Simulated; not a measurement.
Reactions of C2H7FN2, SMILES `CC(N)(N)F`.

Isolated molecules relaxed with PBE0-D4/def2-TZVP; ΔE leaves out vibrations. CCSD(T)/CBS is the MP2 limit (def2-TZVPP, def2-QZVPP) plus CCSD(T) − MP2 in def2-TZVPP, frozen cores. This one scheme is used for every species, atoms too. For atomizations the MP2-based limit and the directly extrapolated one differ by several kJ/mol either way, and by 10 to 25 for some Ge, Se and Sn compounds, so smaller differences from it don't rank the levels. No spin–orbit coupling; open shells (•) take unrestricted orbitals. Spin–orbit coupling would lower the free atoms: a little for C, F. One conformer a species, not always the lowest.

Question: Order these by ΔE at CCSD(T)/CBS, lowest first. (An estimate is asked.)
A. `CC(N)(N)F` + H₂S → `CC(N)(F)S` + NH₃
B. `CC(N)(N)F` + `C#C` → `C#CC(C)(N)N` + H–F
C. `CC(N)(N)F` + H₂ → `CC(N)N` + H–F
D. `CC(N)(N)F` → 2 C• + F• + 7 H• + 2 N•

Answer: C (-0.41 eV), B (-0.02 eV), A (+0.10 eV), D (+46.56 eV).

Largest T1 diagnostic: 0.013, for `C#C`.

Wall times of runs on species here (2 to 14 atoms): PBE0-D4/def2-TZVPP single point (9 runs), 0.05 to 3.9 s each; MP2/def2-QZVPP single point (4 runs), 17 to 35 s each. They ran on 2 to 4 threads of various AMD EPYC, Arm Neoverse and Intel Xeon processors (where recorded). Some hosts were shared, and the program was a development build.
